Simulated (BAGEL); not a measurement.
# Si2NH6 (SMILES [SiH2]N[SiH3]) at UHF/STO-3G (density fitting with qzvpp-jkfit)

Aim: the vertical doublet–quartet gap of Si2NH6 at UHF/STO-3G (density fitting with qzvpp-jkfit), from 2 runs. 

The calculation is run with BAGEL 1.2.2.

2 further runs of the same task are left out: 2 set aside as unsound or not needed. Runs told in other sessions of the task aren't counted.

### 1 Starting point

The species is Si2NH6 (9 atoms), meant as a doublet with charge 0. SMILES: `[SiH2]N[SiH3]`. Geometry: relaxed at PBE0-D4/def2-TZVP. This is one conformer, not always the lowest.

Bond lengths: Si1–N2 1.730 Å, N2–Si3 1.731 Å, Si1–H4 1.491 Å, Si1–H5 1.494 Å, N2–H6 1.011 Å, Si3–H7 1.488 Å, Si3–H8 1.483 Å, Si3–H9 1.488 Å. Some angles: Si1–N2–Si3 128.1°, Si1–N2–H6 115.1°, Si3–N2–H6 116.2°, N2–Si1–H4 107.7°, N2–Si1–H5 108.7°, N2–Si3–H7 111.1°, N2–Si3–H8 107.0°, N2–Si3–H9 112.0°, H4–Si1–H5 110.7°, H7–Si3–H8 109.8°.

### 2 The energy at UHF/STO-3G (density fitting with qzvpp-jkfit)

File input.json:

```json
{ "bagel" : [

{
  "title" : "molecule",
  "basis" : "sto-3g",
  "df_basis" : "qzvpp-jkfit",
  "angstrom" : true,
  "geometry" : [
    { "atom" : "Si", "xyz" : [      -1.200900,       0.925300,      -0.948400 ] },
    { "atom" : "N", "xyz" : [       0.196900,       0.625800,       0.025200 ] },
    { "atom" : "Si", "xyz" : [       0.611700,      -0.820500,       0.880200 ] },
    { "atom" : "H", "xyz" : [      -1.616500,      -0.372000,      -1.554500 ] },
    { "atom" : "H", "xyz" : [      -0.842900,       1.913400,      -2.010900 ] },
    { "atom" : "H", "xyz" : [       0.764100,       1.439300,       0.222200 ] },
    { "atom" : "H", "xyz" : [       1.982600,      -1.276500,       0.525400 ] },
    { "atom" : "H", "xyz" : [      -0.378200,      -1.853400,       0.488500 ] },
    { "atom" : "H", "xyz" : [       0.571600,      -0.627700,       2.355400 ] }
  ]
},

{ "title" : "uhf", "nopen" : 1 },

{ "title" : "print", "file" : "orbitals.molden", "orbitals" : true }

]}
```

Started as:

```
$ BAGEL_NUM_THREADS=1 BAGEL input.json > input.out
```

Output:

```text
* using 1 threads per process

  ===============================================================
  ===============================================================

  *** Geometry ***

  { "atom" : "Si", "xyz" : [     -2.269372,      1.748564,     -1.792216 ] },
  { "atom" : "N", "xyz" : [      0.372087,      1.182591,      0.047621 ] },
  { "atom" : "Si", "xyz" : [      1.155945,     -1.550520,      1.663337 ] },
  { "atom" : "H", "xyz" : [     -3.054742,     -0.702978,     -2.937579 ] },
  { "atom" : "H", "xyz" : [     -1.592850,      3.615802,     -3.800050 ] },
  { "atom" : "H", "xyz" : [      1.443940,      2.719883,      0.419897 ] },
  { "atom" : "H", "xyz" : [      3.746571,     -2.412235,      0.992862 ] },
  { "atom" : "H", "xyz" : [     -0.714694,     -3.502418,      0.923131 ] },
  { "atom" : "H", "xyz" : [      1.080167,     -1.186181,      4.451061 ] },

  Number of auxiliary basis functions:      441

  Since a DF basis is specified, we compute 2- and 3-index integrals:
    o Being stored without compression. Storage requirement is 0.003 GB

  Number of basis functions:       29
  Number of electrons      :       41

    * METHOD: MOLECULE                             0.10

  *** Open-shell HF ***

  === Nuclear Repulsion ===
   147.5336914644

      * DIIS with orbital gradients will be used.

  === UHF iteration (sto-3g) ===
      0       -628.37370547          0.01883833           0.02
      1       -628.40530440          0.00590403           0.02
      2       -628.40953511          0.00280752           0.03
      3       -628.41031493          0.00091368           0.02
      4       -628.41068448          0.00027266           0.02
      5       -628.41074949          0.00004927           0.02
      6       -628.41075543          0.00001691           0.02
      7       -628.41075683          0.00000818           0.03
      8       -628.41075718          0.00000272           0.02
      9       -628.41075721          0.00000072           0.02
     10       -628.41075721          0.00000038           0.02
     11       -628.41075721          0.00000008           0.02
     12       -628.41075721          0.00000002           0.03
     13       -628.41075721          0.00000001           0.02
     14       -628.41075721          0.00000000           0.02
    * SCF iteration converged.

    * S^2 (UHF) is 0.7519

    * Permanent dipole moment:
           (    0.128665,    -0.237350,    -0.258250) a.u.

    * METHOD: UHF                                  0.35

    * METHOD: PRINT                                0.00

  ===============================================================
```

Run time: 0.61 s. Hardware: 1 thread of Intel Xeon 6975P-C (Granite Rapids), shared host.

### 3 The quartet, same level

File input.json:

```json
{ "bagel" : [

{
  "title" : "molecule",
  "basis" : "sto-3g",
  "df_basis" : "qzvpp-jkfit",
  "angstrom" : true,
  "geometry" : [
    { "atom" : "Si", "xyz" : [   -1.200900,    0.925300,   -0.948400 ] },
    { "atom" : "N", "xyz" : [    0.196900,    0.625800,    0.025200 ] },
    { "atom" : "Si", "xyz" : [    0.611700,   -0.820500,    0.880200 ] },
    { "atom" : "H", "xyz" : [   -1.616500,   -0.372000,   -1.554500 ] },
    { "atom" : "H", "xyz" : [   -0.842900,    1.913400,   -2.010900 ] },
    { "atom" : "H", "xyz" : [    0.764100,    1.439300,    0.222200 ] },
    { "atom" : "H", "xyz" : [    1.982600,   -1.276500,    0.525400 ] },
    { "atom" : "H", "xyz" : [   -0.378200,   -1.853400,    0.488500 ] },
    { "atom" : "H", "xyz" : [    0.571600,   -0.627700,    2.355400 ] }
  ]
},
{
  "title" : "uhf",
  "nopen" : 3
},
{
  "title" : "print",
  "file" : "orbitals.molden",
  "orbitals" : true
}

]}
```

Started as:

```
$ BAGEL_NUM_THREADS=1 BAGEL input.json > input.out
```

Output:

```text
* using 1 threads per process

  ===============================================================
  ===============================================================

  *** Geometry ***

  { "atom" : "Si", "xyz" : [     -2.269372,      1.748564,     -1.792216 ] },
  { "atom" : "N", "xyz" : [      0.372087,      1.182591,      0.047621 ] },
  { "atom" : "Si", "xyz" : [      1.155945,     -1.550520,      1.663337 ] },
  { "atom" : "H", "xyz" : [     -3.054742,     -0.702978,     -2.937579 ] },
  { "atom" : "H", "xyz" : [     -1.592850,      3.615802,     -3.800050 ] },
  { "atom" : "H", "xyz" : [      1.443940,      2.719883,      0.419897 ] },
  { "atom" : "H", "xyz" : [      3.746571,     -2.412235,      0.992862 ] },
  { "atom" : "H", "xyz" : [     -0.714694,     -3.502418,      0.923131 ] },
  { "atom" : "H", "xyz" : [      1.080167,     -1.186181,      4.451061 ] },

  Number of auxiliary basis functions:      441

  Since a DF basis is specified, we compute 2- and 3-index integrals:
    o Being stored without compression. Storage requirement is 0.003 GB

  Number of basis functions:       29
  Number of electrons      :       41

    * METHOD: MOLECULE                             0.10

  *** Open-shell HF ***

  === Nuclear Repulsion ===
   147.5336914644

      * DIIS with orbital gradients will be used.

  === UHF iteration (sto-3g) ===
      0       -628.02316769          0.01393589           0.02
      1       -628.07455977          0.00591457           0.03
      2       -628.08616600          0.00283157           0.02
      3       -628.09067518          0.00057036           0.02
      4       -628.09133497          0.00033050           0.02
      5       -628.09173299          0.00016089           0.02
      6       -628.09182891          0.00005869           0.02
      7       -628.09183347          0.00002563           0.02
      8       -628.09183434          0.00000989           0.02
      9       -628.09183486          0.00000504           0.02
     10       -628.09183496          0.00000288           0.03
     11       -628.09183500          0.00000064           0.02
     12       -628.09183500          0.00000026           0.02
     13       -628.09183500          0.00000016           0.02
     14       -628.09183500          0.00000009           0.02
     15       -628.09183500          0.00000004           0.03
     16       -628.09183500          0.00000002           0.02
     17       -628.09183500          0.00000001           0.02
    * SCF iteration converged.

    * S^2 (UHF) is 3.7569

    * Permanent dipole moment:
           (   -0.027810,    -0.696951,    -0.229423) a.u.

    * METHOD: UHF                                  0.43

    * METHOD: PRINT                                0.00

  ===============================================================
```

Run time: 0.71 s. Hardware: 1 thread of Intel Xeon 6975P-C (Granite Rapids), shared host.

### 4 Results

Level: UHF/STO-3G (density fitting with qzvpp-jkfit).

| quantity | value |
| --- | --- |
| doublet: total energy | -628.41076 Eh |
| doublet: dipole moment | 0.95 D |
| doublet: ⟨S²⟩ | 0.752 |
| quartet: total energy | -628.09183 Eh |
| quartet: dipole moment | 1.87 D |
| quartet: ⟨S²⟩ | 3.757 |
| vertical energy of the quartet above the doublet | 8.678 eV |

In words: At this shape the quartet lies 8.68 eV (837 kJ/mol) above the doublet. In a minimal basis such a difference can be off by several eV, whatever the method.
